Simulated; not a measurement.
# CH3 radical (SMILES [CH3]): energies and forces away from the minimum

An exercise on one series of results from a longer session: the logs are not shown, and one member is left open.

Computed with an electronic-structure code, Gaussian basis. Level: single points with forces in def2-TZVPP.

Levels: PBE-D4, r2SCAN-D4, PBE0-D4, wB97M-V, Hartree-Fock, MP2, CCSD, CCSD(T). Each coordinate is moved by a Gaussian draw of the width named (0.7 of it for atoms other than hydrogen): 0.04, 0.04, 0.04, 0.06 Å.

Correlated methods freeze the cores. Orbitals are unrestricted.

6 further runs of the same task are left out: 6 set aside as unsound or not needed.

### The system as given

SMILES `[CH3]`, 4 atoms, charge 0, spin multiplicity 2.

Atoms are counted from 1 here; the program's logs count them from 0.

Bond lengths: C1–H2 1.067 Å, C1–H3 1.067 Å, C1–H4 1.067 Å. Angles: H2–C1–H3 120.0°, H2–C1–H4 120.0°, H3–C1–H4 120.0°.

Geometry (Å):

```xyz
4

C     0.00082    0.00074   -0.00120
H     0.08968    0.89093    0.58060
H    -0.87281   -0.16582   -0.59106
H     0.78231   -0.72586    0.01166
```

Set-up of the first run:

The input, relax/in.yaml:

```yaml
crystal:
  periodic: [false, false, false]
  atoms:
    - {symbol: C, position_ang: [0.000820, 0.000740, -0.001200]}
    - {symbol: H, position_ang: [0.089680, 0.890930, 0.580600]}
    - {symbol: H, position_ang: [-0.872810, -0.165820, -0.591060]}
    - {symbol: H, position_ang: [0.782310, -0.725860, 0.011660]}
basis:
  gaussian: {orbitals: def2-TZVP}
magnetization: {spin_polarized: true, initial_magnetization: 1}
hamiltonian: {xc: pbe0, dispersion: d4}
relax: {f_tol: 0.005, max_steps: 200}
```

The command line of these runs was not kept.

Among the steps run: Finding the minimum; The minimum at every level; Structure 1, width 0.04 Å; Structure 2, width 0.04 Å; Structure 3, width 0.04 Å; Structure 4, width 0.06 Å.

One table of the session follows, with a row left open; its other results are not shown here.

```
   method  RMS force component (eV/Å)  angle to CCSD(T) forces (°)
   PBE-D4                       1.841                          4.3
r2SCAN-D4                       1.835                          0.4
  PBE0-D4                           ?                            ?
  wB97M-V                       1.831                          1.2
  CCSD(T)                       1.843                    reference
```

Q: Estimate the row for PBE0-D4 from the others.

As computed: RMS force component (eV/Å): 1.854; angle to CCSD(T) forces (°): 0.6. In the column «RMS force component (eV/Å)» it is the highest.

Timing: 57 timed runs behind this (inputs of 4 atoms) needed 0.4 to 6 s of wall time each (median 1.1 s), on 2 threads (processor not recorded). For example: PBE0-D4/def2-TZVPP (11 runs), 0.4 to 1.1 s each; PBE-D4/def2-TZVPP (11 runs), 0.4 to 0.76 s each; r2SCAN-D4/def2-TZVPP (11 runs), 0.96 to 1.4 s each; PBE0-D4/def2-TZVP relaxation, 1.6 s; wB97M-V/def2-TZVPP (11 runs), 1.3 to 2 s each; CCSD(T)/def2-TZVPP (11 runs), 0.91 to 6 s each. The times give a sense of scale, and aren't a controlled comparison. The program was a development build.
